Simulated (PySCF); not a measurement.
# C₅H₇F: spin-spin couplings at several levels of theory, part 2 of 4

PySCF 2.14.0. Atoms count from 0.

## Step 5: J couplings: KT2/pcJ-1

Job settings and geometry (Å):

```
{"job": {"kind": "j", "xc": "KT2", "basis": "pcJ-1"}, "charge": 0, "multiplicity": 1}
F      3.003416     1.026755     0.366667
C      1.698030     0.754289     0.335089
C      1.220591    -0.344260    -0.244721
C     -0.208848    -0.728686    -0.339977
C     -1.284111     0.284392    -0.654235
C     -1.217734    -0.326756     0.705962
H      1.101254     1.526655     0.831286
H      1.953892    -1.018809    -0.696881
H     -0.358995    -1.718545    -0.778974
H     -0.957329     1.321377    -0.773903
H     -2.095503    -0.012381    -1.324443
H     -1.980445    -1.057119     0.988960
H     -0.856332     0.285387     1.537182
```

With the program's defaults for keys left out, this is: KT2/pcJ-1 indirect spin-spin coupling, non-relativistic, gas phase.

Log:

```text
coarse grid: 10856 points
cycle   1  E = -299.1893865183  dE =  6.292e-01  |g| = 6.745e-01  |ddm| = 2.936e+00
cycle   2  E = -299.0453982351  dE =  1.440e-01  |g| = 1.093e+00  |ddm| = 1.342e+00
cycle   3  E = -299.2725704515  dE = -2.272e-01  |g| = 1.459e-01  |ddm| = 9.099e-01
cycle   4  E = -299.2771446969  dE = -4.574e-03  |g| = 6.481e-02  |ddm| = 1.788e-01
cycle   5  E = -299.2780503948  dE = -9.057e-04  |g| = 2.861e-02  |ddm| = 7.575e-02
cycle   6  E = -299.2782361589  dE = -1.858e-04  |g| = 4.949e-03  |ddm| = 2.661e-02
cycle   7  E = -299.2782409959  dE = -4.837e-06  |g| = 1.719e-03  |ddm| = 5.840e-03
final grid: 105248 points
cycle   8  E = -299.3253026398  dE = -7.133e-04  |g| = 3.258e-02  |ddm| = 4.502e-02
cycle   9  E = -299.3248273984  dE =  4.752e-04  |g| = 6.018e-02  |ddm| = 5.997e-02
cycle  10  E = -299.3254428325  dE = -6.154e-04  |g| = 8.362e-03  |ddm| = 4.866e-02
cycle  11  E = -299.3254539433  dE = -1.111e-05  |g| = 4.985e-03  |ddm| = 1.105e-02
cycle  12  E = -299.3254602338  dE = -6.290e-06  |g| = 7.511e-04  |ddm| = 4.224e-03
cycle  13  E = -299.3254603760  dE = -1.422e-07  |g| = 1.465e-04  |ddm| = 7.436e-04
cycle  14  E = -299.3254603806  dE = -4.580e-09  |g| = 5.113e-05  |ddm| = 1.950e-04
cycle  15  E = -299.3254603812  dE = -6.034e-10  |g| = 1.610e-05  |ddm| = 6.268e-05
converged SCF energy = -299.3254603812

Indirect spin-spin couplings (Hz)
  i      j    bonds     total        FC       PSO       DSO        SD
  0 F    1 C    1   -361.257  -350.754    -9.134     0.660    -2.029
  0 F    2 C    2     -2.267     5.606   -21.887    -0.264    14.277
  0 F    3 C    3      3.948     7.041    -3.125    -0.296     0.328
  0 F    4 C    4      0.580     1.070     0.881    -0.218    -1.154
  0 F    6 H    2     85.466    82.937     6.764    -1.699    -2.535
  0 F    7 H    3     20.048    25.497    -4.095    -0.204    -1.150
  0 F    8 H    4      1.354     2.156     0.645    -1.255    -0.192
  0 F   10 H    5      0.430     0.468     1.376    -1.077    -0.337
  0 F   11 H    5      0.170     0.186     1.314    -1.084    -0.246
  0 F   12 H    5     -0.482    -0.136     0.229    -0.491    -0.083
  1 C    2 C    1     74.535    82.069    -7.786     0.251         -
  1 C    3 C    2      4.611     4.645    -0.044     0.009         -
  1 C    4 C    3      1.402     1.355     0.030     0.017         -
  1 C    5 C    3      2.257     2.229     0.004     0.024         -
  1 C    6 H    1    192.864   192.120    -0.349     1.093         -
  1 C    7 H    2     -7.917    -6.315    -1.313    -0.289         -
  1 C    8 H    3     10.767    10.735     0.449    -0.417         -
  1 C    9 H    4     -0.538    -0.546    -0.305     0.313         -
  1 C   10 H    4     -0.299    -0.281     0.254    -0.272         -
  1 C   11 H    4     -0.316    -0.291     0.234    -0.259         -
  1 C   12 H    4     -0.471    -0.493    -0.325     0.346         -
  2 C    3 C    1     44.272    45.444    -1.432     0.260         -
  2 C    4 C    2     -2.677    -2.459    -0.210    -0.008         -
  2 C    5 C    2     -2.615    -2.432    -0.173    -0.010         -
  2 C    6 H    2     16.220    17.407    -0.760    -0.427         -
  2 C    7 H    1    156.682   155.240     0.521     0.920         -
  2 C    8 H    2     -0.386    -0.122    -0.143    -0.122         -
  2 C    9 H    3      5.681     5.774    -0.174     0.081         -
  2 C   10 H    3      2.922     2.975     0.311    -0.365         -
  2 C   11 H    3      2.879     2.933     0.315    -0.369         -
  2 C   12 H    3      5.359     5.500    -0.201     0.060         -
  3 C    4 C    1      3.128     3.604    -0.679     0.203         -
  3 C    5 C    1      3.510     4.013    -0.706     0.203         -
  3 C    6 H    3      3.035     2.964     0.065     0.006         -
  3 C    7 H    2      4.331     4.506    -0.025    -0.150         -
  3 C    8 H    1    166.606   165.045     0.547     1.014         -
  3 C    9 H    2     -2.915    -3.063     0.375    -0.228         -
  3 C   10 H    2     -1.505    -1.624     0.397    -0.278         -
  3 C   11 H    2     -1.464    -1.579     0.388    -0.273         -
  3 C   12 H    2     -2.936    -3.081     0.380    -0.235         -
  4 C    5 C    1      3.101     3.927    -0.998     0.172         -
  4 C    6 H    4     -1.551    -1.546    -0.151     0.146         -
  4 C    7 H    3      2.197     2.239     0.338    -0.380         -
  4 C    8 H    2     -1.670    -1.779     0.389    -0.281         -
  4 C    9 H    1    166.814   165.412     0.573     0.829         -
  4 C   10 H    1    166.475   165.071     0.629     0.775         -
  4 C   11 H    2     -3.078    -3.139     0.430    -0.369         -
  4 C   12 H    2     -1.409    -1.445     0.374    -0.339         -
  5 C    6 H    4     -1.040    -1.060    -0.180     0.200         -
  5 C    7 H    3      3.419     3.461     0.373    -0.414         -
  5 C    8 H    2     -1.711    -1.813     0.385    -0.283         -
  5 C    9 H    2     -1.420    -1.463     0.380    -0.337         -
  5 C   10 H    2     -2.990    -3.052     0.431    -0.369         -
  5 C   11 H    1    166.897   165.475     0.642     0.781         -
  5 C   12 H    1    165.690   164.236     0.617     0.838         -
  6 H    7 H    3     15.640    16.098     2.703    -3.161         -
  6 H    8 H    4     -0.672    -0.597     1.703    -1.777         -
  6 H    9 H    5      0.218     0.083    -1.758     1.894         -
  6 H   10 H    5     -0.301    -0.247     1.008    -1.062         -
  6 H   11 H    5     -0.329    -0.284     0.932    -0.978         -
  7 H    8 H    3     10.601    10.646    -0.228     0.182         -
  7 H    9 H    4     -0.386    -0.272     1.208    -1.322         -
  7 H   10 H    4     -0.169    -0.099     1.286    -1.356         -
  7 H   12 H    4     -0.582    -0.460     1.371    -1.493         -
  8 H    9 H    3      6.878     6.921     2.639    -2.682         -
  8 H   10 H    3     11.196    11.238     0.152    -0.195         -
  8 H   11 H    3     11.425    11.470     0.137    -0.181         -
  8 H   12 H    3      7.230     7.273     2.641    -2.683         -
  9 H   10 H    2     -6.666    -6.830     3.049    -2.885         -
  9 H   11 H    3      9.358     9.413     2.705    -2.760         -
  9 H   12 H    3     12.185    12.229     0.234    -0.278         -
 10 H   11 H    3     12.667    12.732     0.415    -0.479         -
 10 H   12 H    3      9.030     9.087     2.684    -2.741         -
 11 H   12 H    2     -7.064    -7.238     3.025    -2.852         -
```

Wall time 31 s (1 thread of Arm Neoverse V1, shared host); peak memory 0.82 GiB.

In short: J(F0,C1) -361.3 Hz, J(C1,H6) 192.9 Hz, J(C4,H10) 166.7 Hz (means over like pairs).

## Step 6: Spin-spin couplings: PBE0/pcJ-1

Settings changed since step 5:

```diff
@@ -1,2 +1,2 @@
-{"job": {"kind": "j", "xc": "KT2", "basis": "pcJ-1"}, "charge": 0, "multiplicity": 1}
+{"job": {"kind": "j", "xc": "PBE0", "basis": "pcJ-1"}, "charge": 0, "multiplicity": 1}
 F      3.003416     1.026755     0.366667
```

With the program's defaults for keys left out, this is: PBE0/pcJ-1 indirect spin-spin coupling, non-relativistic, gas phase.

Log:

```text
coarse grid: 10856 points
cycle   1  E = -294.1097295768  dE =  7.723e-01  |g| = 4.853e-01  |ddm| = 2.897e+00
cycle   2  E = -294.0828544056  dE =  2.688e-02  |g| = 6.221e-01  |ddm| = 7.370e-01
cycle   3  E = -294.1556982576  dE = -7.284e-02  |g| = 7.636e-02  |ddm| = 4.323e-01
cycle   4  E = -294.1566531010  dE = -9.548e-04  |g| = 4.619e-02  |ddm| = 9.421e-02
cycle   5  E = -294.1571221944  dE = -4.691e-04  |g| = 1.081e-02  |ddm| = 4.013e-02
cycle   6  E = -294.1571445597  dE = -2.237e-05  |g| = 3.411e-03  |ddm| = 1.012e-02
cycle   7  E = -294.1571469597  dE = -2.400e-06  |g| = 5.582e-04  |ddm| = 2.861e-03
final grid: 105248 points
cycle   8  E = -294.1991205010  dE = -1.174e-04  |g| = 7.916e-03  |ddm| = 2.416e-02
cycle   9  E = -294.1991120837  dE =  8.417e-06  |g| = 1.039e-02  |ddm| = 1.424e-02
cycle  10  E = -294.1991353536  dE = -2.327e-05  |g| = 1.295e-03  |ddm| = 8.067e-03
cycle  11  E = -294.1991356058  dE = -2.521e-07  |g| = 5.262e-04  |ddm| = 1.328e-03
cycle  12  E = -294.1991356564  dE = -5.068e-08  |g| = 1.795e-04  |ddm| = 5.034e-04
cycle  13  E = -294.1991356641  dE = -7.644e-09  |g| = 2.867e-05  |ddm| = 1.508e-04
cycle  14  E = -294.1991356642  dE = -1.518e-10  |g| = 8.757e-06  |ddm| = 2.448e-05
converged SCF energy = -294.1991356642

Indirect spin-spin couplings (Hz)
  i      j    bonds     total        FC       PSO       DSO        SD
  0 F    1 C    1   -328.834  -315.945    -8.996     0.659    -4.552
  0 F    2 C    2     17.354    24.584   -22.457    -0.264    15.490
  0 F    3 C    3      6.399     9.523    -2.939    -0.296     0.111
  0 F    4 C    4      2.870     3.441     0.719    -0.217    -1.072
  0 F    5 C    4      1.868     2.379     0.602    -0.219    -0.894
  0 F    6 H    2     85.870    83.261     6.774    -1.691    -2.474
  0 F    7 H    3     15.679    20.435    -3.855    -0.200    -0.701
  0 F    8 H    4      1.339     2.135     0.710    -1.253    -0.254
  0 F    9 H    5     -0.354    -0.233     0.331    -0.449    -0.002
  0 F   10 H    5      0.481     0.546     1.300    -1.076    -0.289
  0 F   11 H    5      0.332     0.365     1.251    -1.083    -0.201
  0 F   12 H    5     -0.610    -0.248     0.203    -0.490    -0.075
  1 C    2 C    1     93.818   102.430    -8.862     0.250         -
  1 C    3 C    2      3.491     3.549    -0.067     0.009         -
  1 C    4 C    3      3.313     3.271     0.025     0.017         -
  1 C    5 C    3      3.787     3.763     0.000     0.024         -
  1 C    6 H    1    187.321   186.610    -0.383     1.095         -
  1 C    7 H    2    -10.312    -8.579    -1.444    -0.289         -
  1 C    8 H    3      9.453     9.421     0.450    -0.417         -
  1 C    9 H    4     -0.526    -0.517    -0.322     0.313         -
  1 C   12 H    4     -0.407    -0.406    -0.347     0.346         -
  2 C    3 C    1     61.028    62.237    -1.469     0.259         -
  2 C    4 C    2     -3.395    -3.174    -0.213    -0.009         -
  2 C    5 C    2     -3.132    -2.945    -0.176    -0.010         -
  2 C    6 H    2     11.243    12.496    -0.825    -0.428         -
  2 C    7 H    1    152.994   151.654     0.416     0.924         -
  2 C    8 H    2     -1.730    -1.460    -0.150    -0.121         -
  2 C    9 H    3      5.506     5.605    -0.180     0.081         -
  2 C   10 H    3      2.662     2.717     0.309    -0.364         -
  2 C   11 H    3      2.634     2.692     0.311    -0.368         -
  2 C   12 H    3      5.236     5.387    -0.211     0.060         -
  3 C    4 C    1     13.527    14.150    -0.825     0.202         -
  3 C    5 C    1     13.936    14.587    -0.854     0.203         -
  3 C    6 H    3      3.446     3.381     0.059     0.006         -
  3 C    7 H    2      2.364     2.536    -0.023    -0.149         -
  3 C    8 H    1    159.937   158.349     0.567     1.022         -
  3 C    9 H    2     -3.250    -3.382     0.359    -0.227         -
  3 C   10 H    2     -1.975    -2.082     0.384    -0.277         -
  3 C   11 H    2     -1.977    -2.081     0.376    -0.273         -
  3 C   12 H    2     -3.245    -3.377     0.366    -0.234         -
  4 C    5 C    1     13.849    14.837    -1.160     0.172         -
  4 C    6 H    4     -1.546    -1.549    -0.143     0.146         -
  4 C    7 H    3      2.426     2.465     0.341    -0.380         -
  4 C    8 H    2     -2.357    -2.456     0.380    -0.280         -
  4 C    9 H    1    160.011   158.589     0.586     0.836         -
  4 C   10 H    1    160.456   159.036     0.636     0.784         -
  4 C   11 H    2     -3.244    -3.293     0.417    -0.368         -
  4 C   12 H    2     -1.976    -2.002     0.365    -0.338         -
  5 C    6 H    4     -1.041    -1.066    -0.174     0.200         -
  5 C    7 H    3      3.495     3.534     0.376    -0.414         -
  5 C    8 H    2     -2.307    -2.400     0.376    -0.282         -
  5 C    9 H    2     -1.995    -2.028     0.369    -0.337         -
  5 C   10 H    2     -3.153    -3.202     0.418    -0.369         -
  5 C   11 H    1    160.537   159.098     0.650     0.789         -
  5 C   12 H    1    159.160   157.692     0.623     0.845         -
  6 H    7 H    3     12.842    13.312     2.687    -3.157         -
  6 H    8 H    4     -0.598    -0.522     1.700    -1.775         -
  6 H    9 H    5      0.249     0.112    -1.757     1.893         -
  6 H   10 H    5     -0.197    -0.146     1.010    -1.060         -
  6 H   11 H    5     -0.230    -0.186     0.932    -0.976         -
  7 H    8 H    3      8.901     8.944    -0.227     0.184         -
  7 H    9 H    4     -0.285    -0.171     1.206    -1.320         -
  7 H   12 H    4     -0.404    -0.281     1.368    -1.491         -
  8 H    9 H    3      5.403     5.449     2.633    -2.678         -
  8 H   10 H    3      9.229     9.285     0.135    -0.192         -
  8 H   11 H    3      9.387     9.444     0.120    -0.178         -
  8 H   12 H    3      5.654     5.699     2.635    -2.680         -
  9 H   10 H    2     -6.284    -6.434     3.023    -2.874         -
  9 H   11 H    3      7.238     7.294     2.699    -2.755         -
  9 H   12 H    3     10.087    10.147     0.216    -0.275         -
 10 H   11 H    3     10.372    10.452     0.397    -0.476         -
 10 H   12 H    3      6.997     7.056     2.679    -2.737         -
 11 H   12 H    2     -6.620    -6.777     2.999    -2.841         -
```

It took 38 s on 1 thread of Arm Neoverse V1, shared host; peak memory 0.97 GiB.

Key values: J(F0,C1) -328.8 Hz, J(C1,H6) 187.3 Hz, J(C4,H10) 160.5 Hz (means over like pairs).

## Step 7: Spin-spin couplings: B97-2/pcJ-1

Settings changed since step 6:

```diff
@@ -1,2 +1,2 @@
-{"job": {"kind": "j", "xc": "PBE0", "basis": "pcJ-1"}, "charge": 0, "multiplicity": 1}
+{"job": {"kind": "j", "xc": "B97-2", "basis": "pcJ-1"}, "charge": 0, "multiplicity": 1}
 F      3.003416     1.026755     0.366667
```

Method: B97-2/pcJ-1 indirect spin-spin coupling, non-relativistic, gas phase.

Log:

```text
coarse grid: 10856 points
cycle   1  E = -294.3522655986  dE =  7.410e-01  |g| = 5.120e-01  |ddm| = 2.903e+00
cycle   2  E = -294.3172427029  dE =  3.502e-02  |g| = 6.813e-01  |ddm| = 7.955e-01
cycle   3  E = -294.4023150241  dE = -8.507e-02  |g| = 7.823e-02  |ddm| = 4.701e-01
cycle   4  E = -294.4033363943  dE = -1.021e-03  |g| = 4.617e-02  |ddm| = 9.679e-02
cycle   5  E = -294.4038106422  dE = -4.742e-04  |g| = 1.243e-02  |ddm| = 4.195e-02
cycle   6  E = -294.4038415339  dE = -3.089e-05  |g| = 3.457e-03  |ddm| = 1.143e-02
cycle   7  E = -294.4038440316  dE = -2.498e-06  |g| = 6.097e-04  |ddm| = 3.022e-03
final grid: 105248 points
cycle   8  E = -294.4356313300  dE = -1.472e-04  |g| = 8.267e-03  |ddm| = 2.537e-02
cycle   9  E = -294.4356213503  dE =  9.980e-06  |g| = 1.126e-02  |ddm| = 1.070e-02
cycle  10  E = -294.4356391540  dE = -1.780e-05  |g| = 1.115e-03  |ddm| = 7.418e-03
cycle  11  E = -294.4356392801  dE = -1.261e-07  |g| = 7.693e-04  |ddm| = 1.434e-03
cycle  12  E = -294.4356394278  dE = -1.478e-07  |g| = 1.155e-04  |ddm| = 6.279e-04
cycle  13  E = -294.4356394309  dE = -3.088e-09  |g| = 2.041e-05  |ddm| = 1.070e-04
cycle  14  E = -294.4356394310  dE = -9.470e-11  |g| = 5.370e-06  |ddm| = 2.012e-05
converged SCF energy = -294.4356394310

Indirect spin-spin couplings (Hz)
  i      j    bonds     total        FC       PSO       DSO        SD
  0 F    1 C    1   -313.702  -303.692    -8.820     0.659    -1.849
  0 F    2 C    2     10.650    19.968   -21.910    -0.264    12.857
  0 F    3 C    3      7.693    10.667    -2.861    -0.296     0.183
  0 F    4 C    4      1.736     2.163     0.702    -0.217    -0.911
  0 F    5 C    4      1.099     1.491     0.589    -0.220    -0.761
  0 F    6 H    2     78.517    75.584     6.716    -1.694    -2.089
  0 F    7 H    3     17.540    22.348    -3.783    -0.200    -0.825
  0 F    8 H    4      1.150     1.893     0.716    -1.253    -0.206
  0 F    9 H    5     -0.170    -0.048     0.324    -0.449     0.003
  0 F   10 H    5      0.389     0.438     1.291    -1.076    -0.263
  0 F   11 H    5      0.239     0.265     1.242    -1.083    -0.185
  0 F   12 H    5     -0.451    -0.091     0.199    -0.490    -0.068
  1 C    2 C    1     92.021   100.415    -8.645     0.250         -
  1 C    3 C    2      4.054     4.104    -0.060     0.009         -
  1 C    4 C    3      3.378     3.337     0.025     0.017         -
  1 C    5 C    3      3.926     3.901     0.001     0.024         -
  1 C    6 H    1    179.898   179.194    -0.390     1.094         -
  1 C    7 H    2     -8.893    -7.188    -1.416    -0.289         -
  1 C    8 H    3      8.994     8.960     0.451    -0.418         -
  1 C    9 H    4     -0.351    -0.345    -0.319     0.313         -
  1 C   12 H    4     -0.191    -0.193    -0.344     0.346         -
  2 C    3 C    1     60.022    61.232    -1.469     0.259         -
  2 C    4 C    2     -3.027    -2.811    -0.207    -0.009         -
  2 C    5 C    2     -2.757    -2.575    -0.172    -0.010         -
  2 C    6 H    2     11.441    12.681    -0.812    -0.428         -
  2 C    7 H    1    146.044   144.697     0.424     0.923         -
  2 C    8 H    2     -0.954    -0.686    -0.147    -0.121         -
  2 C    9 H    3      5.309     5.406    -0.178     0.081         -
  2 C   10 H    3      2.559     2.613     0.311    -0.365         -
  2 C   11 H    3      2.537     2.593     0.313    -0.369         -
  2 C   12 H    3      5.022     5.170    -0.208     0.060         -
  3 C    4 C    1     12.457    13.055    -0.800     0.202         -
  3 C    5 C    1     12.877    13.504    -0.829     0.203         -
  3 C    6 H    3      2.943     2.878     0.060     0.006         -
  3 C    7 H    2      3.146     3.319    -0.024    -0.149         -
  3 C    8 H    1    152.192   150.617     0.553     1.021         -
  3 C    9 H    2     -2.532    -2.664     0.359    -0.227         -
  3 C   10 H    2     -1.321    -1.429     0.386    -0.277         -
  3 C   11 H    2     -1.317    -1.421     0.377    -0.273         -
  3 C   12 H    2     -2.533    -2.665     0.366    -0.235         -
  4 C    5 C    1     13.144    14.103    -1.131     0.172         -
  4 C    6 H    4     -1.233    -1.237    -0.142     0.146         -
  4 C    7 H    3      2.123     2.162     0.341    -0.380         -
  4 C    8 H    2     -1.619    -1.719     0.381    -0.281         -
  4 C    9 H    1    153.267   151.863     0.569     0.835         -
  4 C   10 H    1    153.580   152.176     0.622     0.783         -
  4 C   11 H    2     -2.362    -2.411     0.418    -0.368         -
  4 C   12 H    2     -1.147    -1.174     0.366    -0.339         -
  5 C    6 H    4     -0.742    -0.769    -0.174     0.200         -
  5 C    7 H    3      3.209     3.248     0.376    -0.414         -
  5 C    8 H    2     -1.561    -1.655     0.377    -0.283         -
  5 C    9 H    2     -1.147    -1.181     0.371    -0.337         -
  5 C   10 H    2     -2.280    -2.330     0.419    -0.369         -
  5 C   11 H    1    153.599   152.175     0.636     0.788         -
  5 C   12 H    1    152.485   151.037     0.605     0.844         -
  6 H    7 H    3     11.203    11.670     2.693    -3.160         -
  6 H    8 H    4     -0.451    -0.377     1.701    -1.776         -
  6 H    9 H    5      0.293     0.157    -1.759     1.895         -
  6 H   10 H    5     -0.151    -0.102     1.011    -1.061         -
  6 H   11 H    5     -0.169    -0.126     0.934    -0.977         -
  6 H   12 H    5      0.186    -0.015    -2.221     2.422         -
  7 H    8 H    3      8.323     8.366    -0.226     0.183         -
  7 H    9 H    4     -0.228    -0.114     1.208    -1.321         -
  7 H   12 H    4     -0.343    -0.221     1.370    -1.492         -
  8 H    9 H    3      5.033     5.077     2.635    -2.680         -
  8 H   10 H    3      8.584     8.639     0.138    -0.192         -
  8 H   11 H    3      8.729     8.785     0.123    -0.178         -
  8 H   12 H    3      5.270     5.314     2.638    -2.682         -
  9 H   10 H    2     -5.010    -5.163     3.032    -2.879         -
  9 H   11 H    3      6.691     6.746     2.702    -2.758         -
  9 H   12 H    3      9.302     9.360     0.218    -0.276         -
 10 H   11 H    3      9.547     9.625     0.399    -0.477         -
 10 H   12 H    3      6.466     6.523     2.682    -2.739         -
 11 H   12 H    2     -5.330    -5.491     3.007    -2.846         -
```

Run time: 38 s. Hardware: 1 thread of Arm Neoverse V1, shared host; peak memory 1 GiB.

This run: J(F0,C1) -313.7 Hz, J(C1,H6) 179.9 Hz, J(C4,H10) 153.6 Hz (means over like pairs).

[end of part 2 of 4]
